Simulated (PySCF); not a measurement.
Gas-phase reaction: 2 t-C2H2Cl2 + 5 C2H4 ⇌ 4 CH2Cl + 2 C5H8 (cyclic)

Method: PySCF energies plus ideal-gas RRHO corrections (1 bar). † marks an energy on the PBE0/def2-TZVP geometry and frequencies. MP2 and CCSD(T) freeze the core. Open shells (unrestricted): CH2Cl (multiplicity 2); the rest are closed-shell singlets. B3LYP is the form with VWN-RPA correlation. CH2Cl: computed as isolated molecules; such fragments, hydroxides, amides, oligomers or adducts are transient or little studied in the gas. MP2 isn't extrapolated to the basis-set limit; its ΔH°(298 K) is 221.9 kJ in def2-SVP and 248.2 kJ in def2-TZVPP. CCSD(T) isn't extrapolated to the basis-set limit. The harmonic model lacks anharmonicity and excited electronic states, which grow with temperature; levels with a mode under 35 cm⁻¹ are left out.

ΔH° and ΔS° at 298 K: B3LYP/def2-TZVP† 279 kJ, -110 J/K; CCSD(T)/def2-SVP† 242 kJ, -110 J/K; M06-2X/def2-TZVP† 256 kJ, -110 J/K; MP2/def2-TZVPP† 248 kJ, -110 J/K; PBE/def2-TZVP† 226 kJ, -110 J/K; r2SCAN/def2-TZVP† 166 kJ, -110 J/K.

Q: With the heat capacities included, give log10 K (1 bar) at 800, 1200, 1400, 2000, 2500 K from B3LYP/def2-TZVP†, CCSD(T)/def2-SVP†, M06-2X/def2-TZVP†, MP2/def2-TZVPP†, PBE/def2-TZVP†, r2SCAN/def2-TZVP†.

A: 
```
T (K)  B3LYP/def2-TZVP†  CCSD(T)/def2-SVP†  M06-2X/def2-TZVP†  MP2/def2-TZVPP†  PBE/def2-TZVP†  r2SCAN/def2-TZVP†
-----  ----------------  -----------------  -----------------  ---------------  --------------  -----------------
800               -23.8              -21.4              -22.3            -21.8           -20.4              -16.5
1200              -17.6              -15.9              -16.6            -16.2           -15.3              -12.7
1400              -15.7              -14.4              -14.9            -14.6           -13.8              -11.5
2000              -12.4              -11.4              -11.8            -11.6           -11.0               -9.4
2500              -10.7              -10.0              -10.3            -10.1            -9.6               -8.4
```
